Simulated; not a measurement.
The input, for the program:

```yaml
crystal:
  periodic: [false, false, false]
  atoms:
    - {symbol: Si, position_ang: [0.000000, 0.000000, 0.000000]}
    - {symbol: Cl, position_ang: [0.000000, 0.000000, 1.656000]}
basis:
  gaussian: {orbitals: 6-31G}
magnetization: {spin_polarized: false, initial_magnetization: 3}
correlation: {method: fic_mrcisd_q, electrons: outside_noble_gas, active_space: {window: {electrons: 5, orbitals: 5}, states: [{multiplicity: 4, weights: [1, 1]}], root: 2}}
```

```sh
$ dft run in.yaml --threads 1 --pin off --events-out ev --progress --plain --max-ram 2393MiB
```

Q: One thing in this input was set wrong on purpose, beside settings that are merely unusual. What is the gravest fault, and what does the program do?

A: Root beyond the states. How the run ends: refused.
```
Error: the active space averages no state 2, counted from zero
```

The run behind this (2 atoms in its input) lasted 0.03 s of wall time on one thread of Arm Neoverse N1. The host was shared with other jobs. The program was a development build.
